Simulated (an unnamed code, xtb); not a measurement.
# Isomers of C4HO− in order of energy

3 gas-phase structures of C4HO−, found in a search over its isomers (lower ones may exist). Each was relaxed with GFN2-xTB:

A. `[C-]#CC=C=O`, a singlet
B. a singlet given by its coordinates
C. `O=C=C1[C-]=C1`, a singlet

B (Å):

```xyz
6

C    -0.5139    1.1879   -0.5654
C    -1.0992    0.2571   -0.0453
C    -1.7351   -0.7725    0.5270
C    -2.2847   -1.7316    1.0675
O    -2.8541   -2.6751    1.5973
H    -0.0419    2.0099   -1.0201
```

Close contacts (Å): C1–C2 1.22, C2–C3 1.34, C3–C4 1.23, C4–O5 1.22, C1–H6 1.05.

Task: Make a reasoned guess at their ranking by r2SCAN-D4/def2-SVPD//GFN2-xTB single-point energy.

Result: Calculated order at r2SCAN-D4/def2-SVPD//GFN2-xTB: B (0.0), A (161.3), C (203.2) kJ/mol.

Energies above the lowest of each column, in kJ/mol; the last columns are at r2SCAN-D4/def2-SVPD geometries:

```
structure  GFN2-xTB  HF/STO-3G  r2SCAN-D4/def2-SVPD//GFN2-xTB  r2SCAN-D4/def2-SVPD  CCSD(T)/def2-SVPD + ΔMP2/def2-TZVPPD
        B       0.0        0.0                            0.0                  0.0                                   0.0
        A     165.9      137.3                          161.3                146.5                                 113.8
        C     180.2      178.3                          203.2                198.8                                 193.8
```

Every level run on B puts it lowest or level with the lowest. Large T1 diagnostics make some coupled-cluster values less sure. ΔMP2 is the change of the MP2 energy from the smaller to the larger basis.

Programs: unnamed code, xtb 6.7.1.

Wall-clock times with 6 atoms in the input: unnamed code (18 runs), 0.1 to 57 s each. They ran on 2 threads of Arm Neoverse V1. The times give a sense of scale. The hosts were shared with other jobs. The unnamed code was a development build.
